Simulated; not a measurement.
Program: an electronic-structure code.

The input (input.yaml):

```yaml
crystal:
  periodic: [false, false, false]
  atoms:
    - { symbol: Si, position_ang: [0.0, 0.0, 0.0] }
    - { symbol: C, position_ang: [0.0, 0.0, 2.22] }
    - { symbol: H, position_ang: [-0.9996, -0.3092, 2.5905] }
    - { symbol: H, position_ang: [0.7676, -0.7111, 2.5905] }
    - { symbol: H, position_ang: [0.232, 1.0203, 2.5905] }
    - { symbol: H, position_ang: [1.3768, 0.0, -0.4862] }
    - { symbol: H, position_ang: [-0.6877, 1.1914, -0.4862] }
    - { symbol: H, position_ang: [-0.6877, -1.1914, -0.4862] }
    - { symbol: Cl, position_ang: [-2.2677, 0.4188, 0.7662] }
    - { symbol: H, position_ang: [-1.2581, 0.2323, 1.9453] }
basis:
  gaussian: { orbitals: "6-31G*" }
hamiltonian:
  xc: pbe0
  dispersion: d4
neb:
  order_check: false
  images: 7
  f_tol: 0.05
  max_iterations: 8
  final_atoms:
    - { symbol: Si, position_ang: [0.0, 0.0, 0.0] }
    - { symbol: C, position_ang: [0.0, 0.0, 2.22] }
    - { symbol: H, position_ang: [-0.9996, -0.3092, 2.5905] }
    - { symbol: H, position_ang: [0.7676, -0.7111, 2.5905] }
    - { symbol: H, position_ang: [0.232, 1.0203, 2.5905] }
    - { symbol: H, position_ang: [1.3768, 0.0, -0.4862] }
    - { symbol: H, position_ang: [-0.6877, 1.1914, -0.4862] }
    - { symbol: H, position_ang: [-0.6877, -1.1914, -0.4862] }
    - { symbol: Cl, position_ang: [-2.2677, 0.4188, 0.7662] }
  initial_path: idpp
```

Run as:

```bash
$ dft run input.yaml --threads 1 --pin off --max-ram 2048MiB --backend cpu --events-out ev --progress --plain --runs-dir out
```

Problem. What happens when this is run?

Solution. The program refused the input.

```
Error: invalid value for `neb.final_atoms`: lists 9 atoms but crystal.atoms has 10 — the final endpoint must contain the same atoms in the same order
```

The PBE0-D4/6-31G* path search behind this (10 atoms in its input) lasted 0.03 s of wall time on one thread of Intel Xeon 6975P-C (Granite Rapids). The host was shared, so the time is rough. The program was a development build.
